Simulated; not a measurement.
in.yaml

```yaml
crystal:
  periodic: [false, false, false]
  atoms:
    - {symbol: H, position_ang: [-2.053083, 0.049803, 0.000000]}
    - {symbol: H, position_ang: [-1.167083, 0.049803, 0.000000]}
    - {symbol: O, position_ang: [0.175917, 0.049803, 0.000000]}
    - {symbol: H, position_ang: [0.427776, -0.890147, 0.000000]}
basis:
  gaussian: {orbitals: def2-SVP}
magnetization: {spin_polarized: true, initial_magnetization: 1}
correlation: {method: bccd, electrons: all}
output: {forces: true}
```

```sh
$ dft run in.yaml --threads 1 --pin off --events-out ev --progress --plain --max-ram 2393MiB
```

Output:

```
285 factors; integrals over basis functions are off by at most 1.4e-3 eV
mean field evaluation 1: about -2077.1472 eV, gradient 1.9e1 eV
mean field evaluation 2: about -2077.1474 eV, gradient 1.9e1 eV
mean field evaluation 4: about -2079.2593 eV, gradient 3.0e0 eV
mean field evaluation 8: about -2079.4583 eV, gradient 1.5e-1 eV
mean field evaluation 16: about -2079.2595 eV, gradient 3.0e0 eV
mean field evaluation 32: about -2078.9189 eV, gradient 8.7e-1 eV
mean field evaluation 64: about -2078.8920 eV, gradient 3.5e-3 eV
mean field evaluation 96: about -2079.4592 eV, gradient 4.4e-2 eV
mean field -2079.45927601 eV, -76.4187188851 hartree, gradient 3.3e-6 eV, S^2 0.790240; 6 other end points of the search recorded, 0 dependent functions left out
determinant -2079.45927601 eV, -76.4187188851 hartree, with singles and doubles -2085.37337048 eV, -76.6360578484 hartree
determinant -2078.89196334 eV, -76.3978705292 hartree, with singles and doubles -2084.51466902 eV, -76.6045011516 hartree
reference -2079.45927601 eV, -76.4187188851 hartree; 6, 5 occupied and 23, 24 virtual orbitals, 285 factors
second order -5.27610226 eV of doubles, -0.00000000 eV of singles
cycle   1  -5.90078670 eV  change    1.3e-2 eV  update   7.9e-3
cycle   2  -5.90271992 eV  change   -1.9e-3 eV  update   2.8e-3
cycle   3  -5.90142925 eV  change    1.3e-3 eV  update   1.9e-3
cycle   4  -5.90057964 eV  change    8.5e-4 eV  update   1.1e-3
cycle   5  -5.90113400 eV  change   -5.5e-4 eV  update   5.1e-4
cycle   6  -5.90113332 eV  change    6.8e-7 eV  update   2.0e-4
cycle   7  -5.90118806 eV  change   -5.5e-5 eV  update   8.7e-5
cycle   8  -5.90121296 eV  change   -2.5e-5 eV  update   4.5e-5
cycle   9  -5.90120005 eV  change    1.3e-5 eV  update   1.7e-5
cycle  10  -5.90119228 eV  change    7.8e-6 eV  update   5.2e-6
cycle  11  -5.90119056 eV  change    1.7e-6 eV  update   2.0e-6
cycle  12  -5.90119002 eV  change    5.4e-7 eV  update   7.1e-7
cycle  13  -5.90118993 eV  change    9.9e-8 eV  update   2.2e-7
the calculation of the forces begins
Total energy: -2085.36046593 eV, -76.6355836149 hartree
Atom 0 at    -2.053083     0.049803     0.000000 Å, force     0.914057    -0.163846     0.000000 eV/Å
Atom 1 at    -1.167083     0.049803     0.000000 Å, force    -0.771802     0.012976    -0.000000 eV/Å
Atom 2 at     0.175917     0.049803     0.000000 Å, force     0.198627     0.259560    -0.000000 eV/Å
Atom 3 at     0.427776    -0.890147     0.000000 Å, force    -0.340883    -0.108689    -0.000000 eV/Å
Dipole moment:    -0.009156    -0.335484     0.000000 e Å
```

Forces (eV/Å):
```
H    0.914 -0.164  0.000
H   -0.772  0.013  0.000
O    0.199  0.260  0.000
H   -0.341 -0.109  0.000
```

Ran on 1 thread of Arm Neoverse V1, shared host: 1.6 s wall, 0.11 GiB peak host memory.
